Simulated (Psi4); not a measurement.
# [BPH4]− (SMILES [BH2-]P): UPBE0/6-311++G(3df,3pd) (density fitting, sweep point 9)

Aim: the energy change on altering one bond length of [BPH4]− at UPBE0/6-311++G(3df,3pd) (density fitting, sweep point 9), from 2 runs. 

Program for the calculation: Psi4 1.11.

### Step 1. The system as given

[BPH4]−: 6 atoms, total charge -1, spin state doublet. SMILES: `[BH2-]P`. The shape is that of a GFN2-xTB optimisation.

Bond lengths: B1–P2 1.844 Å, B1–H3 1.195 Å, B1–H4 1.190 Å, P2–H5 1.440 Å, P2–H6 1.441 Å. Angles: B1–P2–H5 104.9°, B1–P2–H6 105.2°, P2–B1–H3 122.3°, P2–B1–H4 117.6°, H5–P2–H6 84.4°, H3–B1–H4 120.1°.

### Step 2. A single-point energy at UPBE0/6-311++G(3df,3pd) (density fitting, sweep point 9)

Input file job.dat:

```
memory 1.6 GB

molecule m {
  -1 2
  B      0.058330    -0.904490    -0.063420
  P      0.594500     0.859390    -0.069700
  H     -1.074820    -1.226640     0.137320
  H      0.887520    -1.733390    -0.266300
  H     -0.421990     1.553630    -0.816460
  H     -0.043540     1.451500     1.078550
  units angstrom
  symmetry c1
}

set basis 6-311++G(3df,3pd)
set reference uks
set puream true
set scf_type df
set dft_radial_points 99
set dft_spherical_points 590
set maxiter 150

E, wfn = energy('pbe0', return_wfn=True)
print_variables()
```

Started as:

```console
$ psi4 -i job.dat -o job.out -n 1
```

job.out:

```text
[...]
  Running in c1 symmetry.
[...]
  Nuclear repulsion =   46.180807373407774
[...]
  Multiplicity = 2
[...]
  Nalpha       = 13
  Nbeta        = 12
[...]
    Number of basis functions: 158
[...]
   @DF-UKS iter   1:  -368.12201317024920   -2.36825e-01   4.45314e-03 DIIS/ADIIS
[...]
   @DF-UKS iter   9:  -368.42834763123960   -2.01485e-07   9.69908e-07 DIIS
[...]
   @S^2 Observed:                7.545928879E-01
[...]
    Orbital Energies [Eh]
    ---------------------
    Alpha Occupied:
       1A    -76.979151     2A     -6.534556     3A     -6.382814
       4A     -4.519504     5A     -4.518128     6A     -4.514555
       7A     -0.452225     8A     -0.288429     9A     -0.181872
      10A     -0.167240    11A     -0.127613    12A     -0.049522
      13A      0.036746
    Alpha Virtual:
      14A      0.128048    15A      0.151552    16A      0.162450
      17A      0.166089    18A      0.176688    19A      0.180799
      20A      0.185727    21A      0.190109    22A      0.195917
      23A      0.217548    24A      0.218885    25A      0.258974
[...]
  @DF-UKS Final Energy:  -368.42834763123960
   => Energetics <=
    Nuclear Repulsion Energy =             46.1808073734077738
    One-Electron Energy =                -604.4378421190851896
    Two-Electron Energy =                 211.6131174368238419
    DFT Exchange-Correlation Energy =     -21.7844303223860436
    Empirical Dispersion Energy =           0.0000000000000000
    VV10 Nonlocal Energy =                  0.0000000000000000
    Total Energy =                       -368.4283476312396033
[...]
 Multipole Moments:
 ------------------------------------------------------------------------------------
     Multipole            Electronic (a.u.)      Nuclear  (a.u.)        Total (a.u.)
 ------------------------------------------------------------------------------------
 L = 1.  Multiply by 2.5417464519 to convert [e a0] to [Debye]
 Dipole X            :          2.0252155           -1.9647676            0.0604480
 Dipole Y            :          1.6065281           -0.5670128            1.0395153
 Dipole Z            :         -0.3123359            0.3604188            0.0480829
 Magnitude           :                                                    1.0423809
[...]
```

It took 26 s on 1 thread of Intel Xeon Platinum 8488C (Sapphire Rapids), shared host; peak memory 0.94 GiB.

### Step 3. The distorted shape at the same level

Input file calc.in:

```
memory 1600 MB

molecule {
  -1 2
  B     -0.356261    -0.490044     0.038019
  P      0.179909     1.273836     0.031739
  H     -1.489411    -0.812194     0.238759
  H      0.887520    -1.733390    -0.266300
  H     -0.836581     1.968076    -0.715021
  H     -0.458131     1.865946     1.179989
  symmetry c1
}

set {
  basis 6-311++G(3df,3pd)
  reference uks
  puream true
  scf_type df
  dft_radial_points 99
  dft_spherical_points 590
  maxiter 150
}

E, wfn = energy('pbe0', return_wfn=True)
```

Started as:

```console
$ psi4 -i calc.in -o calc.out -n 1
```

calc.out:

```text
[...]
  Running in c1 symmetry.
[...]
  Nuclear repulsion =   44.873264460099001
[...]
  Multiplicity = 2
[...]
  Nalpha       = 13
  Nbeta        = 12
[...]
    Number of basis functions: 158
[...]
   @DF-UKS iter   1:  -368.07886546242798   -2.76728e-01   4.31622e-03 DIIS/ADIIS
[...]
   @DF-UKS iter  11:  -368.37389193129866   -7.45737e-08   2.44177e-07 DIIS
[...]
   @S^2 Observed:                7.595999591E-01
[...]
    Orbital Energies [Eh]
    ---------------------
    Alpha Occupied:
       1A    -76.992870     2A     -6.591239     3A     -6.396321
       4A     -4.532943     5A     -4.531640     6A     -4.528147
       7A     -0.464966     8A     -0.281473     9A     -0.194017
      10A     -0.181143    11A     -0.090401    12A     -0.059046
      13A      0.022249
    Alpha Virtual:
      14A      0.124420    15A      0.147945    16A      0.158358
      17A      0.160348    18A      0.175950    19A      0.179345
      20A      0.181305    21A      0.189084    22A      0.194522
      23A      0.213087    24A      0.227425    25A      0.245341
[...]
  @DF-UKS Final Energy:  -368.37389193129866
   => Energetics <=
    Nuclear Repulsion Energy =             44.8732644600990014
    One-Electron Energy =                -601.5022047567773598
    Two-Electron Energy =                 209.9553256462291699
    DFT Exchange-Correlation Energy =     -21.7002772808494626
    Empirical Dispersion Energy =           0.0000000000000000
    VV10 Nonlocal Energy =                  0.0000000000000000
    Total Energy =                       -368.3738919312986582
[...]
 Multipole Moments:
 ------------------------------------------------------------------------------------
     Multipole            Electronic (a.u.)      Nuclear  (a.u.)        Total (a.u.)
 ------------------------------------------------------------------------------------
 L = 1.  Multiply by 2.5417464519 to convert [e a0] to [Debye]
 Dipole X            :          1.2596820           -1.5931376           -0.3334557
 Dipole Y            :          2.5540481           -0.9385128            1.6155354
 Dipole Z            :         -0.1157393            0.2694912            0.1537519
 Magnitude           :                                                    1.6567398
[...]
```

Wall time 30 s (1 thread of Intel Xeon Platinum 8488C (Sapphire Rapids), shared host); peak memory 0.94 GiB.

### Step 4. What came out

Level: UPBE0/6-311++G(3df,3pd) (density fitting, sweep point 9).

```
                                                         quantity          value
                                        first shape: total energy  -368.42835 Eh
                  first shape: HOMO energy (highest over α and β)        1.00 eV
                   first shape: LUMO energy (lowest over α and β)        3.48 eV
                                                first shape: ⟨S²⟩          0.755
                                    distorted shape: total energy  -368.37389 Eh
              distorted shape: HOMO energy (highest over α and β)        0.61 eV
               distorted shape: LUMO energy (lowest over α and β)        3.39 eV
                                            distorted shape: ⟨S²⟩          0.760
energy change with the B1–H4 bond stretched from 1.190 to 1.785 Å       1.482 eV
```

What this shows: With the B1–H4 bond stretched from 1.190 to 1.785 Å the energy rises by 1.48 eV (143 kJ/mol). The first shape isn't relaxed at this level, so the change isn't measured from a minimum. The HOMO (first shape) lies at positive energy, 1.00 eV; only total energies tell whether the electron is bound. The HOMO (distorted shape) lies at positive energy, 0.61 eV; only total energies tell whether the electron is bound.
